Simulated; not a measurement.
in.yaml

```yaml
crystal:
  periodic: [false, false, false]
  atoms:
    - {symbol: Br, position_ang: [0.000000, 0.000000, -1.723000]}
    - {symbol: H, position_ang: [0.000000, 0.000000, -0.085000]}
    - {symbol: Cl, position_ang: [0.000000, 0.000000, 1.808000]}
basis:
  gaussian: {orbitals: 6-31G}
magnetization: {spin_polarized: false, initial_magnetization: 1}
hamiltonian: {xc: hf}
output: {orbitals: {seedname: orbitals}}
```

```sh
$ dft run in.yaml --threads 1 --pin off --events-out ev --progress --plain --max-ram 2393MiB
```

Output:

```
431 factors; integrals over basis functions are off by at most 7.5e-4 eV
mean field evaluation 1: about -82503.1856 eV, gradient 1.8e1 eV
mean field evaluation 2: about -82503.1872 eV, gradient 1.8e1 eV
mean field evaluation 4: about -82504.2506 eV, gradient 2.0e1 eV
mean field evaluation 8: about -82505.9990 eV, gradient 9.0e-1 eV
mean field evaluation 16: about -82506.0031 eV, gradient 4.7e-6 eV
mean field evaluation 32: about -82505.9774 eV, gradient 5.3e-1 eV
mean field evaluation 64: about -82505.9659 eV, gradient 1.0e-1 eV
mean field evaluation 96: about -82506.0020 eV, gradient 4.2e-1 eV
mean field -82506.00305182 eV, -3032.0396875767 hartree, gradient 4.7e-6 eV, S^2 0.750000; 4 other end points of the search recorded, 0 dependent functions left out
reference -82506.00305182 eV, -3032.0396875767 hartree; 27, 26 occupied and 17, 18 virtual orbitals, 431 factors
Total energy: -82506.00305182 eV, -3032.0396875767 hartree
```

Ran on 1 thread of Intel Xeon Platinum 8488C, shared host: 1.3 s wall, 0.11 GiB peak host memory.
